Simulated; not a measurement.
Molecular dynamics of BFH3N

Input:

```yaml
crystal:
  periodic: [false, false, false]
  atoms:
    - { symbol: B, position_ang: [-0.007536, -0.00475, 0.074459] }
    - { symbol: "N", position_ang: [0.001823, -0.000465, 1.475331] }
    - { symbol: H, position_ang: [-0.846356, -0.104396, 2.029474] }
    - { symbol: H, position_ang: [0.855877, 0.106667, 2.024782] }
    - { symbol: F, position_ang: [1.152588, 0.137575, -0.597204] }
    - { symbol: H, position_ang: [-1.043798, -0.134631, -0.551842] }
basis:
  gaussian: { orbitals: def2-SVP }
hamiltonian:
  xc: pbe
md:
  timestep: 1.0
  n_steps: 100
  ensemble: nve
  temperature: 700.0
  initial_velocities: maxwell_boltzmann
  seed: 35543
```

Run as:

```bash
$ dft run input.yaml --threads 1 --pin off --max-ram 2048MiB --backend cpu --events-out ev --progress --plain --runs-dir out
```

It starts from a relaxed structure.

Output, in part (one step line in 4, the closing report, with atoms numbered from 0):

```
md step     0: t =     0.00 fs  T =   700.0 K  F+E_penalty+E_count = -4925.34590621 eV  E_kin = 0.361928 eV  conserved = -4924.98397821 eV  (24 SCF iters)
md step     4: t =     4.00 fs  T =   282.1 K  F+E_penalty+E_count = -4925.12479249 eV  E_kin = 0.145861 eV  conserved = -4924.97893176 eV  (27 SCF iters)
md step     8: t =     8.00 fs  T =   316.2 K  F+E_penalty+E_count = -4925.14089893 eV  E_kin = 0.163498 eV  conserved = -4924.97740053 eV  (27 SCF iters)
md step    12: t =    12.00 fs  T =   448.4 K  F+E_penalty+E_count = -4925.20916362 eV  E_kin = 0.231823 eV  conserved = -4924.97734076 eV  (27 SCF iters)
md step    16: t =    16.00 fs  T =    90.5 K  F+E_penalty+E_count = -4925.01910481 eV  E_kin = 0.046794 eV  conserved = -4924.97231099 eV  (27 SCF iters)
md step    20: t =    20.00 fs  T =   406.2 K  F+E_penalty+E_count = -4925.18648737 eV  E_kin = 0.210022 eV  conserved = -4924.97646536 eV  (27 SCF iters)
md step    24: t =    24.00 fs  T =   354.9 K  F+E_penalty+E_count = -4925.16077222 eV  E_kin = 0.183486 eV  conserved = -4924.97728665 eV  (27 SCF iters)
md step    28: t =    28.00 fs  T =   236.0 K  F+E_penalty+E_count = -4925.10040809 eV  E_kin = 0.122032 eV  conserved = -4924.97837592 eV  (28 SCF iters)
md step    32: t =    32.00 fs  T =   609.6 K  F+E_penalty+E_count = -4925.29836499 eV  E_kin = 0.315206 eV  conserved = -4924.98315936 eV  (27 SCF iters)
md step    36: t =    36.00 fs  T =   328.1 K  F+E_penalty+E_count = -4925.14680479 eV  E_kin = 0.169623 eV  conserved = -4924.97718205 eV  (25 SCF iters)
md step    40: t =    40.00 fs  T =   355.7 K  F+E_penalty+E_count = -4925.16062960 eV  E_kin = 0.183911 eV  conserved = -4924.97671876 eV  (27 SCF iters)
md step    44: t =    44.00 fs  T =   380.6 K  F+E_penalty+E_count = -4925.17199427 eV  E_kin = 0.196784 eV  conserved = -4924.97521001 eV  (27 SCF iters)
md step    48: t =    48.00 fs  T =   144.6 K  F+E_penalty+E_count = -4925.04660616 eV  E_kin = 0.074780 eV  conserved = -4924.97182640 eV  (26 SCF iters)
md step    52: t =    52.00 fs  T =   361.0 K  F+E_penalty+E_count = -4925.16435261 eV  E_kin = 0.186628 eV  conserved = -4924.97772426 eV  (26 SCF iters)
md step    56: t =    56.00 fs  T =   412.3 K  F+E_penalty+E_count = -4925.19505543 eV  E_kin = 0.213195 eV  conserved = -4924.98186063 eV  (26 SCF iters)
md step    60: t =    60.00 fs  T =   316.2 K  F+E_penalty+E_count = -4925.14354907 eV  E_kin = 0.163513 eV  conserved = -4924.98003618 eV  (26 SCF iters)
md step    64: t =    64.00 fs  T =   451.3 K  F+E_penalty+E_count = -4925.21170049 eV  E_kin = 0.233350 eV  conserved = -4924.97835076 eV  (27 SCF iters)
md step    68: t =    68.00 fs  T =   227.8 K  F+E_penalty+E_count = -4925.09154805 eV  E_kin = 0.117788 eV  conserved = -4924.97376010 eV  (26 SCF iters)
md step    72: t =    72.00 fs  T =   299.7 K  F+E_penalty+E_count = -4925.12973656 eV  E_kin = 0.154972 eV  conserved = -4924.97476448 eV  (28 SCF iters)
md step    76: t =    76.00 fs  T =   558.4 K  F+E_penalty+E_count = -4925.26762600 eV  E_kin = 0.288718 eV  conserved = -4924.97890819 eV  (27 SCF iters)
md step    80: t =    80.00 fs  T =   180.0 K  F+E_penalty+E_count = -4925.06876671 eV  E_kin = 0.093072 eV  conserved = -4924.97569434 eV  (27 SCF iters)
md step    84: t =    84.00 fs  T =   416.7 K  F+E_penalty+E_count = -4925.19473964 eV  E_kin = 0.215431 eV  conserved = -4924.97930908 eV  (26 SCF iters)
md step    88: t =    88.00 fs  T =   433.0 K  F+E_penalty+E_count = -4925.20331526 eV  E_kin = 0.223865 eV  conserved = -4924.97945049 eV  (27 SCF iters)
md step    92: t =    92.00 fs  T =   134.4 K  F+E_penalty+E_count = -4925.04422824 eV  E_kin = 0.069471 eV  conserved = -4924.97475761 eV  (28 SCF iters)
md step    96: t =    96.00 fs  T =   532.2 K  F+E_penalty+E_count = -4925.25403826 eV  E_kin = 0.275146 eV  conserved = -4924.97889201 eV  (27 SCF iters)
md step   100: t =   100.00 fs  T =   248.1 K  F+E_penalty+E_count = -4925.10224163 eV  E_kin = 0.128282 eV  conserved = -4924.97395929 eV  (24 SCF iters)
Total energy: -4925.10226956 eV, -180.9941700522 hartree
Atom 0 at    -0.006190     0.006774     0.075429 Å, force     1.279182    -0.202774     1.226168 eV/Å
Atom 1 at    -0.009550     0.006517     1.515454 Å, force     0.251343    -0.026505    -1.446171 eV/Å
Atom 2 at    -0.959524    -0.176758     1.931336 Å, force     1.648655     0.250489     0.248286 eV/Å
Atom 3 at     0.929440     0.063269     2.013964 Å, force    -1.907203    -0.135867    -0.175772 eV/Å
Atom 4 at     1.159236     0.135474    -0.621534 Å, force    -0.425040     0.087681     0.509605 eV/Å
Atom 5 at    -0.985881    -0.199881    -0.552272 Å, force    -0.846936     0.026975    -0.362114 eV/Å
Dipole moment:    -0.142507    -0.042248     0.476361 e Å
```

The run went to its last step. The conserved energy stayed within 2.1 meV per atom of its start (net change 1.7 meV per atom), so the integration is sound. Over the second half the temperature averaged 0.50 of the 700 K drawn at the start: a run that starts near a minimum puts about half its kinetic energy into the potential. A run of 0.1 ps of so small a system gives no equilibrium averages.

The same pairs are bonded in the first frame and the last. Pairs count as bonded within 1.25 times the sum of covalent radii (0.12 Å more for H–H).

Last frame:

```xyz
6
Properties=species:S:1:pos:R:3
B -0.006 0.007 0.075
N -0.010 0.006 1.516
H -0.960 -0.177 1.931
H 0.929 0.063 2.014
F 1.159 0.136 -0.622
H -0.986 -0.200 -0.552
```

The run took 96 s on 1 thread of Arm Neoverse V1, on a shared host, peak memory 0.09 GiB.
